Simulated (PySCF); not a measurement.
Gas-phase reaction: 3 AlH3 + CHF3 + 2 CH + C3H6 (cyclic) = 3 Al(CH3)2F

Computed with PySCF and rigid-rotor harmonic-oscillator thermochemistry at 1 bar. † marks an energy on the PBE0/def2-TZVP geometry and frequencies; other levels use their own. Open shells (unrestricted): CH (multiplicity 2, electronic degeneracy 4); the rest are closed-shell singlets. Spin-orbit splitting is ignored; it lowers the true energy and changes the entropy of CH. Methyl groups turn as free rotors in Al(CH3)2F. AlH3, Al(CH3)2F: computed as isolated molecules; such fragments, hydroxides, amides, oligomers or adducts are transient or little studied in the gas. The harmonic model lacks anharmonicity and excited electronic states, which grow with temperature; levels with a mode under 35 cm⁻¹ are left out. Warning, spin contamination: CH (BLYP/def2-TZVP†, PBE0/def2-SVP†, PBE0/def2-TZVP, r2SCAN/def2-TZVP†, LDA/def2-TZVP†).

ΔH° and ΔS° at 298 K: BLYP/def2-TZVP† -2214 kJ, -484 J/K; PBE0/def2-SVP† -2266 kJ, -484 J/K; PBE0/def2-TZVP -2296 kJ, -484 J/K; r2SCAN/def2-TZVP† -2322 kJ, -484 J/K; LDA/def2-TZVP† -2499 kJ, -484 J/K.

Task: With the heat capacities included, give log10 K (1 bar) at 500, 600, 1800, 2000, 2500 K from BLYP/def2-TZVP†, PBE0/def2-SVP†, PBE0/def2-TZVP, r2SCAN/def2-TZVP†, LDA/def2-TZVP†.

Result: 
```csv
T (K),BLYP/def2-TZVP†,PBE0/def2-SVP†,PBE0/def2-TZVP,r2SCAN/def2-TZVP†,LDA/def2-TZVP†
500,205.9,211.4,214.5,217.2,235.7
600,167.3,171.9,174.5,176.8,192.2
1800,38.8,40.3,41.2,41.9,47.0
2000,32.3,33.7,34.5,35.2,39.8
2500,20.8,21.9,22.6,23.1,26.8
```
